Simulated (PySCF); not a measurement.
Constitutional and geometric isomers with formula C3H9N. Gas-phase values, no solvent. One relaxed conformer stands for each flexible species; it need not be the lowest. Strings in code marks are SMILES.

The HOMO–LUMO gap from two functionals at the same geometries (B3LYP-D3(BJ)/def2-TZVP), both in PySCF: PBE-D3(BJ)/def2-TZVP and B3LYP-D3(BJ)/def2-TZVP. B3LYP has the VWN-RPA correlation part, as in Gaussian. 

```csv
species,B3LYP-D3(BJ)/def2-TZVP (eV)
`N(C)(C)C`,6.77
`CCNC` (C–C–N–C torsion 64°),6.87
"`NCCC` (C–C–C–N torsion -63°, C–C–N–H torsion 62°)",7.22
`CC(C)N` (C–C–N–H torsion 62°),7.24
```

### Question
What does PBE-D3(BJ)/def2-TZVP give for each?

### Answer

- `N(C)(C)C`: 5.15
- `CCNC` (C–C–N–C torsion 64°): 5.20
- `NCCC` (C–C–C–N torsion -63°, C–C–N–H torsion 62°): 5.52
- `CC(C)N` (C–C–N–H torsion 62°): 5.53
Over these rows, drawn at random from the members with no instability flagged (it was tested for open shells, ions and some series alone), PBE minus B3LYP-D3(BJ): mean -1.67 eV, from -1.71 eV to -1.62 eV.
